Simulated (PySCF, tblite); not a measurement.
# C₄H₈O: protonation, NMR shifts, part 4 of 4

tblite 0.8.0 and PySCF 2.14.0. Atoms count from 0. The steps go on from the part before.

## 29. Protonation: wB97X-D3(BJ)/def2-SVP

This step combines the energies above: geometries from PBE0-D3(BJ)/def2-SVP, zero-point and thermal terms from PBE0-D3(BJ)/def2-SVP.

What the job is given:

```
{"job": {"kind": "pa", "geom": {"xc": "PBE0", "basis": "def2-SVP", "d3": "d3bj", "grid": 1}, "hess": 1, "level": {"xc": "wB97X", "basis": "def2-SVP", "d3": "d3bj"}}, "charge": 0, "multiplicity": 1}
C     -0.067687     1.360457    -0.331683
C      0.396078     0.114939    -0.140972
C      1.798090    -0.316663    -0.420701
O     -0.329058    -0.925089     0.325691
C     -1.674544    -0.704645     0.637866
H      0.605681     2.126942    -0.714811
H     -1.096418     1.653240    -0.121195
H      2.260601    -0.717074     0.495151
H      1.802602    -1.128439    -1.165227
H      2.405589     0.516182    -0.794937
H     -2.082683    -1.660311     0.991131
H     -2.247077    -0.371314    -0.246264
H     -1.787853     0.053538     1.433374
```

Output (the driver's rows laid out field by field):

```text
protonation site by site, wB97X-D3(BJ)/def2-SVP // PBE0-D3(BJ)/def2-SVP

row 1
  formula                 C4H9O
  charge                  1
  multiplicity            1
  smiles                  C[O+]=C(C)C
  kept                    yes
  pieces                  1
  point_group             Cs
  atom                    0
  element                 C
  electronic              940.58
  enthalpy                916.06
  free_energy             889.41
  share_gas               1.0

row 2
  formula                 C4H9O
  charge                  1
  multiplicity            1
  smiles                  C=C(C)[OH+]C
  kept                    yes
  pieces                  1
  point_group             C1
  atom                    3
  element                 O
  electronic              810.01
  enthalpy                783.66
  free_energy             754.49
  share_gas               2.307e-24
```

Wall time 8.7 s (1 thread of Arm Neoverse V2, shared host); peak memory 0.58 GiB.

Energy given off on adding a proton (kJ/mol, gas phase, 298 K for the thermal columns):

```tsv
site	product	electronic	enthalpy	free energy
C0	C[O+]=C(C)C	940.6	916.1	889.4
O3	C=C(C)[OH+]C	810.0	783.7	754.5
```

## 30. Single point (C4H8O): wB97X-D3(BJ)/6-31G

Geometry: PBE0-D3(BJ)/def2-SVP.

Settings changed since step 29:

```diff
@@ -1,2 +1,2 @@
-{"job": {"kind": "pa", "geom": {"xc": "PBE0", "basis": "def2-SVP", "d3": "d3bj", "grid": 1}, "hess": 1, "level": {"xc": "wB97X", "basis": "def2-SVP", "d3": "d3bj"}}, "charge": 0, "multiplicity": 1}
+{"job": {"kind": "sp", "xc": "wB97X", "basis": "6-31G", "d3": "d3bj", "grid": 2}, "charge": 0, "multiplicity": 1}
 C     -0.067687     1.360457    -0.331683
```

Standard output:

```text
coarse grid: 10392 points
cycle   1  E = -232.4542943711  dE =  7.589e-01  |g| = 4.747e-01  |ddm| = 3.117e+00
cycle   2  E = -232.4689442606  dE = -1.465e-02  |g| = 4.576e-01  |ddm| = 7.402e-01
cycle   3  E = -232.5070287983  dE = -3.808e-02  |g| = 4.216e-02  |ddm| = 3.330e-01
cycle   4  E = -232.5073327362  dE = -3.039e-04  |g| = 2.611e-02  |ddm| = 5.933e-02
cycle   5  E = -232.5075047706  dE = -1.720e-04  |g| = 4.387e-03  |ddm| = 2.872e-02
cycle   6  E = -232.5075096610  dE = -4.890e-06  |g| = 1.253e-03  |ddm| = 5.928e-03
final grid: 99016 points
cycle   7  E = -232.4609102251  dE = -1.409e-05  |g| = 5.407e-03  |ddm| = 1.513e-02
cycle   8  E = -232.4609097218  dE =  5.033e-07  |g| = 5.989e-03  |ddm| = 8.200e-03
cycle   9  E = -232.4609162591  dE = -6.537e-06  |g| = 3.614e-04  |ddm| = 4.310e-03
cycle  10  E = -232.4609162926  dE = -3.349e-08  |g| = 1.199e-04  |ddm| = 4.835e-04
cycle  11  E = -232.4609162973  dE = -4.733e-09  |g| = 3.271e-05  |ddm| = 2.174e-04
converged SCF energy = -232.4609162973
```

Run time: 1.4 s. Hardware: 1 thread of Arm Neoverse V2, shared host; peak memory 0.58 GiB.

## 31. Single point (C4H9O+, C[O+]=C(C)C): wB97X-D3(BJ)/6-31G

Geometry: PBE0-D3(BJ)/def2-SVP.

What the job is given:

```
{"job": {"kind": "sp", "xc": "wB97X", "basis": "6-31G", "d3": "d3bj", "grid": 2}, "charge": 1, "multiplicity": 1}
C     -0.044574     1.388258    -0.381909
C      0.416232     0.004538    -0.177701
C      1.811200    -0.394672    -0.388441
O     -0.372297    -0.912757     0.190725
C     -1.781613    -0.717050     0.444694
H      0.772836     2.045925    -0.696845
H     -0.491542     1.777460     0.549838
H      2.458662     0.223294     0.258632
H      1.968985    -1.461292    -0.192456
H      2.100398    -0.138513    -1.423112
H     -2.159522    -1.701792     0.734930
H     -2.273798    -0.368051    -0.472792
H     -1.909280     0.003649     1.263289
H     -0.845860     1.409096    -1.141624
```

Standard output:

```text
coarse grid: 11016 points
cycle   1  E = -232.7861819623  dE =  1.079e+00  |g| = 5.290e-01  |ddm| = 3.102e+00
cycle   2  E = -232.8064497510  dE = -2.027e-02  |g| = 5.520e-01  |ddm| = 1.009e+00
cycle   3  E = -232.8641778880  dE = -5.773e-02  |g| = 8.461e-02  |ddm| = 4.262e-01
cycle   4  E = -232.8656259865  dE = -1.448e-03  |g| = 2.733e-02  |ddm| = 8.583e-02
cycle   5  E = -232.8658111462  dE = -1.852e-04  |g| = 3.578e-03  |ddm| = 4.289e-02
cycle   6  E = -232.8658164955  dE = -5.349e-06  |g| = 1.738e-03  |ddm| = 7.593e-03
final grid: 104392 points
cycle   7  E = -232.8184941067  dE = -1.638e-05  |g| = 6.583e-03  |ddm| = 1.458e-02
cycle   8  E = -232.8184922258  dE =  1.881e-06  |g| = 7.757e-03  |ddm| = 9.332e-03
cycle   9  E = -232.8185030623  dE = -1.084e-05  |g| = 5.887e-04  |ddm| = 5.129e-03
cycle  10  E = -232.8185031463  dE = -8.405e-08  |g| = 1.344e-04  |ddm| = 5.192e-04
cycle  11  E = -232.8185031533  dE = -6.951e-09  |g| = 2.879e-05  |ddm| = 2.566e-04
converged SCF energy = -232.8185031533
```

It took 1.5 s on 1 thread of Arm Neoverse V2, shared host; peak memory 0.58 GiB.

## 32. Single point (C4H9O+, C=C(C)[OH+]C): wB97X-D3(BJ)/6-31G

Geometry: PBE0-D3(BJ)/def2-SVP.

What the job is given:

```
{"job": {"kind": "sp", "xc": "wB97X", "basis": "6-31G", "d3": "d3bj", "grid": 2}, "charge": 1, "multiplicity": 1}
C     -0.034845     1.361517    -0.374109
C      0.488042     0.163189    -0.180750
C      1.839683    -0.383083    -0.427838
O     -0.384098    -0.902959     0.330647
C     -1.806568    -0.721138     0.619851
H      0.608565     2.134775    -0.797112
H     -1.065708     1.634924    -0.148966
H      2.299176    -0.781420     0.493333
H      1.816565    -1.182162    -1.185589
H      2.489031     0.422384    -0.792824
H     -2.178141    -1.708788     0.913893
H     -2.271647    -0.400131    -0.317809
H     -1.925541     0.019157     1.420776
H      0.079183    -1.469581     0.975491
```

Standard output:

```text
coarse grid: 11016 points
cycle   1  E = -232.7698515049  dE =  1.013e+00  |g| = 4.003e-01  |ddm| = 3.090e+00
cycle   2  E = -232.8004506913  dE = -3.060e-02  |g| = 3.175e-01  |ddm| = 8.928e-01
cycle   3  E = -232.8244587902  dE = -2.401e-02  |g| = 4.923e-02  |ddm| = 2.907e-01
cycle   4  E = -232.8251609137  dE = -7.021e-04  |g| = 2.220e-02  |ddm| = 7.180e-02
cycle   5  E = -232.8252823243  dE = -1.214e-04  |g| = 4.745e-03  |ddm| = 2.201e-02
cycle   6  E = -232.8252889459  dE = -6.622e-06  |g| = 2.577e-03  |ddm| = 7.239e-03
final grid: 104392 points
cycle   7  E = -232.7785921380  dE = -2.106e-05  |g| = 3.764e-03  |ddm| = 1.487e-02
cycle   8  E = -232.7785939050  dE = -1.767e-06  |g| = 3.184e-03  |ddm| = 5.173e-03
cycle   9  E = -232.7785958804  dE = -1.975e-06  |g| = 4.419e-04  |ddm| = 2.032e-03
cycle  10  E = -232.7785959237  dE = -4.327e-08  |g| = 1.380e-04  |ddm| = 4.888e-04
cycle  11  E = -232.7785959302  dE = -6.536e-09  |g| = 3.622e-05  |ddm| = 2.332e-04
converged SCF energy = -232.7785959302
```

Run time: 1.5 s. Hardware: 1 thread of Arm Neoverse V2, shared host; peak memory 0.58 GiB.

## 33. Protonation: wB97X-D3(BJ)/6-31G

This step combines the energies above: geometries from PBE0-D3(BJ)/def2-SVP, zero-point and thermal terms from PBE0-D3(BJ)/def2-SVP.

What the job is given:

```
{"job": {"kind": "pa", "geom": {"xc": "PBE0", "basis": "def2-SVP", "d3": "d3bj", "grid": 1}, "hess": 1, "level": {"xc": "wB97X", "basis": "6-31G", "d3": "d3bj"}}, "charge": 0, "multiplicity": 1}
C     -0.067687     1.360457    -0.331683
C      0.396078     0.114939    -0.140972
C      1.798090    -0.316663    -0.420701
O     -0.329058    -0.925089     0.325691
C     -1.674544    -0.704645     0.637866
H      0.605681     2.126942    -0.714811
H     -1.096418     1.653240    -0.121195
H      2.260601    -0.717074     0.495151
H      1.802602    -1.128439    -1.165227
H      2.405589     0.516182    -0.794937
H     -2.082683    -1.660311     0.991131
H     -2.247077    -0.371314    -0.246264
H     -1.787853     0.053538     1.433374
```

Output (the driver's rows laid out field by field):

```text
protonation site by site, wB97X-D3(BJ)/6-31G // PBE0-D3(BJ)/def2-SVP

row 1
  formula                 C4H9O
  charge                  1
  multiplicity            1
  smiles                  C[O+]=C(C)C
  kept                    yes
  pieces                  1
  point_group             Cs
  atom                    0
  element                 C
  electronic              938.84
  enthalpy                914.32
  free_energy             887.68
  share_gas               1.0

row 2
  formula                 C4H9O
  charge                  1
  multiplicity            1
  smiles                  C=C(C)[OH+]C
  kept                    yes
  pieces                  1
  point_group             C1
  atom                    3
  element                 O
  electronic              834.07
  enthalpy                807.72
  free_energy             778.54
  share_gas               7.577e-20
```

It took 4.5 s on 1 thread of Arm Neoverse V2, shared host; peak memory 0.58 GiB.

Energy given off on adding a proton (kJ/mol, gas phase, 298 K for the thermal columns):

```tsv
site	product	electronic	enthalpy	free energy
C0	C[O+]=C(C)C	938.8	914.3	887.7
O3	C=C(C)[OH+]C	834.1	807.7	778.5
```

## 34. Results

This closing draws on all 4 parts.

| quantity | value |
| --- | --- |
| strongest single infrared mode (GFN2-xTB) | 1726 cm⁻¹, 160 km/mol |
| zero-point energy (GFN2-xTB) | 69.1 kcal/mol |
| point group | Cs |
| rotational constants (main isotopes) | 9.05, 4.12, 2.94 GHz |
| proton affinity (−ΔH), C0 (wB97X-D3(BJ)/def2-TZVP) | 913.7 kJ/mol |
| proton affinity (−ΔH), O3 (wB97X-D3(BJ)/def2-TZVP) | 781.0 kJ/mol |
| 13C shifts against TMS (PBE0/pcSseg-1) | 167.8, 83.2, 54.3, 23.2 ppm |
| 1H shifts against TMS (PBE0/pcSseg-1, means over atoms taken as alike) | 3.92, 3.75, 3.44, 1.80 ppm |
| 17O shifts against H2O (PBE0/pcSseg-1) | 125.2 ppm |
| proton affinity (−ΔH), C0 (TPSS/def2-TZVP) | 913.2 kJ/mol |
| proton affinity (−ΔH), O3 (TPSS/def2-TZVP) | 780.8 kJ/mol |
| proton affinity (−ΔH), C0 (wB97X-D3(BJ)/def2-SVP) | 916.1 kJ/mol |
| proton affinity (−ΔH), O3 (wB97X-D3(BJ)/def2-SVP) | 783.7 kJ/mol |
| proton affinity (−ΔH), C0 (wB97X-D3(BJ)/6-31G) | 914.3 kJ/mol |
| proton affinity (−ΔH), O3 (wB97X-D3(BJ)/6-31G) | 807.7 kJ/mol |

In words: No mode is imaginary among the 33: a minimum at this level. The strongest single mode, at 1726 cm⁻¹, moves mainly C1 and C0. Unscaled tight-binding wavenumbers are off by several per cent, some by more. Its intensities can rank the bands wrongly. Over 2 steps the energy fell by 0.039 eV; of the close pairs, C0–H5 changed most, 1.074 to 1.090 Å (PBE0/def2-SVP). At wB97X-D3(BJ)/def2-TZVP the proton affinity (−ΔH) runs from 781.0 kJ/mol (O3) to 913.7 kJ/mol (C0). C1 (alkene carbon bearing oxygen) lies farthest downfield among carbon, at 167.8 ppm; an sp2 carbon further deshielded by the attached heteroatom. At PBE0/pcSseg-1: The largest span, 216 ppm, is at O3, where the paramagnetic term is -190 ppm. At TPSS/def2-TZVP the proton affinity (−ΔH) runs from 780.8 kJ/mol (O3) to 913.2 kJ/mol (C0). At wB97X-D3(BJ)/def2-SVP the proton affinity (−ΔH) runs from 783.7 kJ/mol (O3) to 916.1 kJ/mol (C0). At wB97X-D3(BJ)/6-31G the proton affinity (−ΔH) runs from 807.7 kJ/mol (O3) to 914.3 kJ/mol (C0).
